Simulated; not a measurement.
Ideal-gas functions of C2H2O3S (`C#CS(=O)(=O)O`) at 800 K and 1 bar, from a frequency run at PBE0-D4/def2-TZVP.

Molar mass 106.1 g/mol, point group C1 (symmetry number 1), electronic degeneracy 1, moments of inertia 99.681, 194.111, 196.036 u Å². Harmonic wavenumbers (cm⁻¹, unscaled): 162, 166, 300, 404, 431, 495, 515, 548, 714, 721, 741, 883, 1143, 1242, 1478, 2207, 3471, 3801.

Use S(trans) = R[1.5 ln M + 2.5 ln T − 1.1517]; rotational temperatures θ = 24.2544 K / I; S(rot) = R[ln(√π/σ · √(T³/θAθBθC)) + 1.5]; for each mode x = 1.438777 ν̃/T, S = R[x/(eˣ − 1) − ln(1 − e⁻ˣ)] and H = RT x/(eˣ − 1); 1 cm⁻¹ = 0.0119627 kJ/mol; R = 8.31446 J/(mol·K).

**Question.** By hand: the entropy, in J/(mol·K).

**Answer.** Translation 187.5. Rotation: θ = 0.2433, 0.125, 0.1237 K, giving 123.8. Vibration, mode by mode: 18.60, 18.40, 13.54, 11.15, 10.64, 9.55, 9.24, 8.76, 6.78, 6.71, 6.52, 5.29, 3.65, 3.17, 2.27, 0.79, 0.12, 0.07, in all 135.3. Electronic 0.0. Sum 446.6 J/(mol·K).

**Question.** By hand: H − E and G − E in kJ/mol, counted from the electronic energy.

**Answer.** Zero-point energy ½ × 19422 × 0.0119627 = 116.2; thermal vibration 55.6; translation, rotation and pV give 4 RT = 26.6. H − E = 198.4 kJ/mol, and G − E = 198.4 − 800 × 446.6/1000 = -158.9 kJ/mol.

Vibration gives 30 % of the entropy. The sum counts one conformer and one mirror image; others add a mixing term.

Wall times of runs on this molecule (8 atoms): PBE0-D4/def2-TZVP relaxation, 29 s; PBE0-D4/def2-TZVP vibrational analysis, 1.8 min. They ran on 4 threads of Arm Neoverse V1. The hosts were shared, so the times are rough. The program was a development build.
